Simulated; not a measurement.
Nudged elastic band run: AlH4SSi

input.yaml

```yaml
crystal:
  periodic: [false, false, false]
  atoms:
    - { symbol: Al, position_ang: [-1.646879, -1.780403, 0.018783] }
    - { symbol: S, position_ang: [-0.607906, -0.48427, 1.485658] }
    - { symbol: Si, position_ang: [0.654473, 0.734723, 0.214748] }
    - { symbol: H, position_ang: [-1.272423, -1.564702, -1.532076] }
    - { symbol: H, position_ang: [-0.149039, 1.513195, -0.76445] }
    - { symbol: H, position_ang: [1.382, 1.675411, 1.105091] }
    - { symbol: H, position_ang: [1.639764, -0.093954, -0.527743] }
magnetization:
  spin_polarized: true
  initial_magnetization: 1
basis:
  gaussian: { orbitals: "6-31G*" }
hamiltonian:
  xc: b3lyp
neb:
  order_check: false
  images: 9
  f_tol: 0.05
  max_iterations: 60
  final_atoms:
    - { symbol: Al, position_ang: [-1.32919301, -1.50611787, -0.89352971] }
    - { symbol: S, position_ang: [-0.57294046, -0.56432406, 0.96625642] }
    - { symbol: Si, position_ang: [0.82908522, 0.91950256, 0.24889835] }
    - { symbol: H, position_ang: [-2.41026899, -2.66486292, -0.63122199] }
    - { symbol: H, position_ang: [0.18763409, 1.86439034, -0.7021974] }
    - { symbol: H, position_ang: [1.30526676, 1.66751033, 1.43859938] }
    - { symbol: H, position_ang: [1.99040639, 0.28390162, -0.42679405] }
  initial_path:
    images:
      - { positions_ang: [[-1.646879, -1.780403, 0.018783], [-0.607906, -0.48427, 1.485658], [0.654473, 0.734723, 0.214748], [-1.272423, -1.564702, -1.532076], [-0.149039, 1.513195, -0.76445], [1.382, 1.675411, 1.105091], [1.639764, -0.093954, -0.527743]] }
      - { positions_ang: [[-1.77795498, -1.70131407, -0.09558513], [-0.58717456, -0.54651542, 1.30281401], [0.67630261, 0.76405167, 0.18453558], [-1.21509607, -1.70365635, -1.23473867], [-0.12663762, 1.58982682, -0.73314319], [1.35628357, 1.60331675, 1.15661321], [1.67426706, -0.00570938, -0.58048481]] }
      - { positions_ang: [[-1.90903096, -1.62222515, -0.20995326], [-0.56644312, -0.60876085, 1.11997002], [0.69813222, 0.79338033, 0.15432315], [-1.15776915, -1.84261071, -0.93740134], [-0.10423624, 1.66645863, -0.70183639], [1.33056713, 1.53122249, 1.20813543], [1.70877013, 0.08253524, -0.63322661]] }
      - { positions_ang: [[-2.04010695, -1.54313622, -0.32432138], [-0.54571168, -0.67100627, 0.93712603], [0.71996182, 0.822709, 0.12411073], [-1.10044222, -1.98156506, -0.64006401], [-0.08183487, 1.74309045, -0.67052958], [1.3048507, 1.45912824, 1.25965764], [1.74327319, 0.17077987, -0.68596842]] }
      - { positions_ang: [[-2.17118293, -1.46404729, -0.43868951], [-0.52498024, -0.73325169, 0.75428203], [0.74179143, 0.85203766, 0.09389831], [-1.0431153, -2.12051941, -0.34272669], [-0.05943349, 1.81972227, -0.63922278], [1.27913427, 1.38703398, 1.31117986], [1.77777625, 0.25902449, -0.73871023]] }
      - { positions_ang: [[-2.30225891, -1.38495837, -0.55305764], [-0.50424879, -0.79549711, 0.57143804], [0.76362104, 0.88136633, 0.06368589], [-0.98578837, -2.25947377, -0.04538936], [-0.03703211, 1.89635408, -0.60791597], [1.25341783, 1.31493973, 1.36270207], [1.81227932, 0.34726911, -0.79145204]] }
      - { positions_ang: [[-2.10764573, -1.40919027, -0.62115205], [-0.51798713, -0.7492625, 0.65040172], [0.77671387, 0.88899357, 0.10072838], [-1.2706845, -2.3405516, -0.16255588], [0.00790113, 1.88996133, -0.62677226], [1.26378762, 1.38545385, 1.37788154], [1.84790473, 0.33459561, -0.71852044]] }
      - { positions_ang: [[-1.91303255, -1.43342217, -0.68924647], [-0.53172546, -0.70302789, 0.72936539], [0.78980671, 0.89662082, 0.13777087], [-1.55558062, -2.42162943, -0.27972241], [0.05283437, 1.88356859, -0.64562854], [1.2741574, 1.45596797, 1.393061], [1.88353015, 0.32192211, -0.64558884]] }
      - { positions_ang: [[-1.71841937, -1.45765407, -0.75734088], [-0.54546379, -0.65679328, 0.80832907], [0.80289955, 0.90424806, 0.17481337], [-1.84047674, -2.50270726, -0.39688894], [0.09776761, 1.87717584, -0.66448483], [1.28452719, 1.52648209, 1.40824046], [1.91915556, 0.30924862, -0.57265724]] }
      - { positions_ang: [[-1.52380619, -1.48188597, -0.8254353], [-0.55920212, -0.61055867, 0.88729275], [0.81599238, 0.91187531, 0.21185586], [-2.12537287, -2.58378509, -0.51405546], [0.14270085, 1.87078309, -0.68334112], [1.29489698, 1.59699621, 1.42341992], [1.95478098, 0.29657512, -0.49972565]] }
      - { positions_ang: [[-1.32919301, -1.50611787, -0.89352971], [-0.57294046, -0.56432406, 0.96625642], [0.82908522, 0.91950256, 0.24889835], [-2.41026899, -2.66486292, -0.63122199], [0.18763409, 1.86439034, -0.7021974], [1.30526676, 1.66751033, 1.43859938], [1.99040639, 0.28390162, -0.42679405]] }
```

Launched with:

```bash
$ dft run input.yaml --threads 2 --pin off --max-ram 3072MiB --backend cpu --events-out ev --progress --plain --runs-dir out
```

Output, in part (warnings, iteration lines, the closing report on the highest movable image, with atoms numbered from 0):

```
NEB end point (image 0): max|allowed force component| = 1.166e-2 eV/Å (the criterion of neb.relax_end_points is 1.000e-2)
NEB end point (image 10): max|allowed force component| = 1.579e-2 eV/Å (the criterion of neb.relax_end_points is 1.000e-2)
NEB iter   1: max|band force component| = 1.696e1 eV/Å  barrier→ = 5.1318 eV  barrier← = 5.1677 eV  Δτ_max = 0.1942 Å  (309 SCF iters)
NEB iter   2: max|band force component| = 6.875e0 eV/Å  barrier→ = 1.8909 eV  barrier← = 1.9268 eV  Δτ_max = 0.1980 Å  (276 SCF iters)
NEB iter   3: max|band force component| = 3.403e0 eV/Å  barrier→ = 1.3331 eV  barrier← = 1.3689 eV  Δτ_max = 0.1986 Å  (272 SCF iters)
NEB iter   4: max|band force component| = 1.371e0 eV/Å  barrier→ = 0.9957 eV  barrier← = 1.0315 eV  Δτ_max = 0.1989 Å  (267 SCF iters)
NEB iter   5: max|band force component| = 7.212e-1 eV/Å  barrier→ = 0.5422 eV  barrier← = 0.5780 eV  Δτ_max = 0.1998 Å  (265 SCF iters)
NEB iter   6: max|band force component| = 7.792e-1 eV/Å  barrier→ = 0.2856 eV  barrier← = 0.3214 eV  Δτ_max = 0.1004 Å  (258 SCF iters)
NEB iter   7: max|band force component| = 4.026e-1 eV/Å  barrier→ = 0.2077 eV  barrier← = 0.2436 eV  CI = image 5  Δτ_max = 0.1976 Å  (253 SCF iters)
NEB iter   8: max|band force component| = 3.735e-1 eV/Å  barrier→ = 0.1824 eV  barrier← = 0.2183 eV  CI = image 5  Δτ_max = 0.1183 Å  (255 SCF iters)
NEB iter   9: max|band force component| = 5.383e-1 eV/Å  barrier→ = 0.1766 eV  barrier← = 0.2125 eV  CI = image 4  Δτ_max = 0.0859 Å  (251 SCF iters)
NEB iter  10: max|band force component| = 5.789e-2 eV/Å  barrier→ = 0.1746 eV  barrier← = 0.2105 eV  CI = image 4  Δτ_max = 0.0547 Å  (239 SCF iters)
NEB iter  11: max|band force component| = 7.936e-2 eV/Å  barrier→ = 0.1743 eV  barrier← = 0.2102 eV  CI = image 4  Δτ_max = 0.0275 Å  (237 SCF iters)
NEB iter  12: max|band force component| = 6.170e-2 eV/Å  barrier→ = 0.1742 eV  barrier← = 0.2100 eV  CI = image 4  Δτ_max = 0.0275 Å  (237 SCF iters)
NEB iter  13: max|band force component| = 3.711e-2 eV/Å  barrier→ = 0.1741 eV  barrier← = 0.2100 eV  CI = image 4  Δτ_max = 0.0000 Å  (496 SCF iters)
Total energy: -25375.42317415 eV, -932.5296015704 hartree
Atom 0 at    -1.815994    -1.380540    -0.377586 Å, force     0.008984    -0.007950    -0.000051 eV/Å
Atom 1 at    -0.692146    -0.368291     1.278256 Å, force    -0.002274     0.000755    -0.008553 eV/Å
Atom 2 at     0.674972     0.896128     0.192207 Å, force     0.000139     0.000506     0.003916 eV/Å
Atom 3 at    -1.188233    -2.754224    -0.948900 Å, force    -0.003959     0.010099     0.005393 eV/Å
Atom 4 at    -0.041551     1.921204    -0.613624 Å, force     0.001617    -0.002210     0.002163 eV/Å
Atom 5 at     1.523733     1.572145     1.202658 Å, force    -0.001043    -0.002119    -0.002119 eV/Å
Atom 6 at     1.539210     0.113578    -0.732999 Å, force    -0.003465     0.000919    -0.000748 eV/Å
Dipole moment:    -0.055258     0.025693    -0.291270 e Å
```

It converged. A vibrational analysis at the climbing image gives one clearly imaginary mode, 241i cm⁻¹, and a faint second one (24i cm⁻¹) that may be numerical noise or a soft torsion: probably a first-order saddle point.

Final band:

```
image  path coordinate (Å)  energy (eV)
    0                 0.00        0.000
    1                 0.52        0.002
    2                 1.03        0.021
    3                 1.55        0.108
    4                 2.06        0.174
    5                 2.35        0.153
    6                 2.65        0.104
    7                 2.94        0.047
    8                 3.23       -0.004
    9                 3.53       -0.033
   10                 3.83       -0.036
```

Run time: 3.6 min on 2 threads of Arm Neoverse V2, on a shared host, peak memory 0.17 GiB.
